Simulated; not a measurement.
Input (CCSD(T)/cc-pwCVTZ):
A basis named .json is the Basis Set Exchange file of that set.

Input:
```yaml
crystal:
  periodic: [false, false, false]
  atoms:
    - {symbol: Si, position_ang: [0.00000000, 0.00000000, 0.00000000]}
    - {symbol: H, position_ang: [0.01222522, 1.46745298, -0.00876651]}
    - {symbol: H, position_ang: [1.26466648, -0.74421996, 0.01999757]}
    - {symbol: H, position_ang: [-1.27689170, -0.72323302, -0.01123105]}
basis:
  gaussian:
    orbitals: cc-pwCVTZ.json
total_charge: 1
magnetization: {spin_polarized: false}
correlation: {method: ccsd_t, electrons: outside_noble_gas}
```

Output:

```
Functional definition: HF
integrals: 0.11 GiB planned
565 factors; integrals over basis functions are off by at most 1.3e-3 eV
mean field: 0.17 GiB planned
mean field evaluation 1: about -7900.8263 eV, gradient 9.5e0 eV
mean field evaluation 2: about -7900.8243 eV, gradient 9.6e0 eV
mean field evaluation 4: about -7901.2250 eV, gradient 3.2e-1 eV
mean field evaluation 8: about -7901.2255 eV, gradient 8.9e-5 eV
mean field evaluation 16: about -7901.2255 eV, gradient 1.9e-6 eV
mean field -7901.22551904 eV, -290.3646821817 hartree, gradient 1.9e-6 eV, S^2 0.000000; 0 other end points of the search recorded, 0 dependent functions left out
5 core orbitals not correlated
reference -7901.22551904 eV, -290.3646821817 hartree; 3, 3 occupied and 93, 93 virtual orbitals, 565 factors
second order -2.81486944 eV of doubles, -0.00000000 eV of singles
coupled cluster: 0.24 GiB planned
cycle   1  -3.27776273 eV  change   -4.6e-1 eV  update   4.9e-2
cycle   2  -3.46588771 eV  change   -1.9e-1 eV  update   1.7e-2
cycle   3  -3.46810350 eV  change   -2.2e-3 eV  update   3.2e-3
cycle   4  -3.46787718 eV  change    2.3e-4 eV  update   9.7e-4
cycle   5  -3.46775109 eV  change    1.3e-4 eV  update   2.9e-4
cycle   6  -3.46772662 eV  change    2.4e-5 eV  update   6.2e-5
cycle   7  -3.46774784 eV  change   -2.1e-5 eV  update   1.5e-5
cycle   8  -3.46775058 eV  change   -2.7e-6 eV  update   4.6e-6
perturbative correction -0.06050011 eV, -0.0022233380 hartree
Total energy: -7904.75376973 eV, -290.4943430030 hartree
```
